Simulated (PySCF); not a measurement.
## One molecule, a ladder of functionals, a line

Molecule: `CCCCNC`, C$_{5}$H$_{13}$N.

Geometry (Å), atoms numbered from 1 in this order:
```xyz
19

C    -2.9743    0.7482   -0.1797
C    -1.5523    0.5629   -0.6845
C    -0.5887    0.0859    0.3920
C     0.8285   -0.1274   -0.1105
N     1.7211   -0.5146    0.9538
C     3.0803   -0.7335    0.5339
H    -3.6466    1.1017   -0.9762
H    -3.0136    1.4833    0.6402
H    -3.3868   -0.1973    0.2083
H    -1.1817    1.5147   -1.1050
H    -1.5474   -0.1555   -1.5234
H    -0.9664   -0.8604    0.8236
H    -0.5580    0.8084    1.2253
H     0.8128   -0.8583   -0.9543
H     1.2044    0.8164   -0.5474
H     1.3589   -1.3421    1.4221
H     3.5130    0.2096    0.1597
H     3.2010   -1.4866   -0.2773
H     3.6958   -1.0554    1.3876
```

GIAO shieldings (ppm, equivalent atoms averaged) in PySCF 2.14 on the PBE0-D3(BJ)/def2-SVP geometry, basis pcSseg-1, gas phase, non-relativistic:

```csv
functional,exact exchange (%),σ(C4),σ(N5)
BLYP,0,114.5,201.6
BP86,0,120.8,210.5
PBE,0,120.9,209.2
B3LYP,20,121.0,210.8
PBE0,25,128.3,219.4
mPW1PW91,25,127.7,218.5
HF,100,141.1,234.6
```

**Question.** Fit each shielding as a line in the percentage of exact exchange.

**Answer.** σ(C4) = 119.4 + 0.23 x (rms 2.8 ppm); σ(N5) = 208.2 + 0.28 x (rms 3.6 ppm). The functionals also differ in their semilocal parts, which the line can't hold; Hartree–Fock has no correlation at all.

**Question.** What does the line predict for BHandHLYP (50 %), and what does the run give?

**Answer.** σ(C4): 130.9 predicted, 128.9 computed; σ(N5): 222.2 predicted, 220.7 computed ppm.

Run times: 8 timed runs behind this (inputs of 19 atoms) needed 8.3 to 36 s of wall time each (median 25 s), on one thread of Arm Neoverse V1 (where recorded). For example: HF/pcSseg-1 NMR shielding, 8.3 s; B3LYP/pcSseg-1 NMR shielding, 16 s; PBE0/pcSseg-1 NMR shielding, 24 s; BP86/pcSseg-1 NMR shielding, 25 s; BLYP/pcSseg-1 NMR shielding, 26 s; BHandHLYP/pcSseg-1 NMR shielding, 36 s. Each time covers all that its run computed. Some hosts were shared with other jobs, which can slow a run.
